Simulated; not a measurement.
System: C2H3, charge 1, singlet. C2H3+ (parent SMILES C=[CH], singlet).
B3LYP-D3(BJ)/def2-TZVP geometry from the program, of the classical (open, C2v) vinyl cation. The hydrogen-bridged form, not run here, is the more stable isomer:
```xyz
5

C      0.6664    -0.0823     0.0295
C     -0.5746     0.0710    -0.0254
H      1.7385    -0.2147     0.0769
H     -1.0222     1.0180    -0.3653
H     -1.2665    -0.7354     0.2640
```
Charge +1, spin multiplicity 1.

Total energies in aug-cc-pVTZ, 10 correlated electrons, 2 frozen orbitals. Open shells are spin-unrestricted; no spin-orbit coupling. Cores are frozen in correlated methods. No relativity. The T1 diagnostic of C2H3+ (parent SMILES [CH]=C, singlet) reaches 0.026 in the sets run. The spin of C2H3+ (parent SMILES [CH]=C, singlet) was assumed, and the state is the lowest solution found for it.

```tsv
method	program	energy (Eh)	minus CCSDT(Q) (mEh)
HF	unnamed code	-77.11599	324.05
MP2	unnamed code	-77.39832	41.73
CCSD	unnamed code	-77.42481	15.24
CCSD(T)	unnamed code	-77.43851	1.54
CCSDT(Q)	unnamed code	-77.44005	0.00
```

Rough core times of the program's runs on a shared machine: CCSD(T) under 20 s, CCSDT(Q) 6 min.
